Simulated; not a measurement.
A run for the program: R-wB97X-V/def2-TZVPPD on CH6Si (SMILES C[SiH3]) with ghost functions, monomers drawn apart or pushed together. Files ending in .json are basis or fitting sets from the Basis Set Exchange.

Input:
```yaml
crystal:
  periodic: [false, false, false]
  atoms:
    - {symbol: C, position_ang: [-0.63778962, 0.59052799, 5.44899915]}
    - {symbol: Si, position_ang: [-0.27392554, -1.24574988, 5.32471468]}
    - {symbol: H, position_ang: [-0.12218995, 1.02896726, 6.30536671]}
    - {symbol: H, position_ang: [-1.70790902, 0.76589035, 5.57371107]}
    - {symbol: H, position_ang: [-0.31236246, 1.11735638, 4.55117134]}
    - {symbol: H, position_ang: [1.17861601, -1.48249687, 5.14403625]}
    - {symbol: H, position_ang: [-0.99152144, -1.84830302, 4.17583504]}
    - {symbol: H, position_ang: [-0.70889155, -1.94265244, 6.56026121]}
basis:
  gaussian:
    orbitals: def2-TZVPPD.json
    ghost_atoms:
      - {symbol: C, position_ang: [0.87883875, 0.08670683, 0.45526027]}
      - {symbol: C, position_ang: [-0.51024346, 0.68180204, 0.24485405]}
      - {symbol: H, position_ang: [1.55682397, 0.36663610, -0.35335539]}
      - {symbol: H, position_ang: [0.84171862, -1.00329362, 0.49444022]}
      - {symbol: H, position_ang: [1.32616653, 0.43233309, 1.38938324]}
      - {symbol: H, position_ang: [-0.47748493, 1.77313645, 0.22720046]}
      - {symbol: H, position_ang: [-1.19534105, 0.38359377, 1.04033541]}
      - {symbol: H, position_ang: [-0.94294756, 0.35026877, -0.70095558]}
hamiltonian:
  xc: {name: wB97X-V}
scf: {lower_state_search: off}
```

### Question
Give the final energy of this run.

### Answer
-331.1730 hartree.

### Question
How many basis functions does it have, and what does it roughly cost on one machine?

### Answer
363 functions; roughly 16 core-seconds.
